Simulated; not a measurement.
The input, for the program:

```yaml
crystal:
  periodic: [false, false, false]
  atoms:
    - {symbol: Al, position_ang: [0.000000, 0.000000, 0.000000]}
    - {symbol: As, position_ang: [0.000000, 0.000000, 4.110000]}
basis:
  gaussian: {orbitals: cc-pVDZ}
total_charge: 1
magnetization: {spin_polarized: false, initial_magnetization: 3}
correlation: {active_space: {window: {electrons: 5, orbitals: 5}, states: [{multiplicity: 4, weights: [1, 1]}], root: 5}}
```

```sh
$ dft run in.yaml --threads 1 --pin off --events-out ev --progress --plain --max-ram 2393MiB
```

(1) What does the program do with this input?

Results:

(1) Refused. The input was made wrong on purpose (root beyond the states), so the run isn't a sound calculation of what was asked.
```
Error: the active space averages no state 5, counted from zero
```

Run time: the run behind this (2 atoms in its input) lasted 0.03 s of wall time on one thread of Arm Neoverse V2. The host was shared, and the program was a development build.
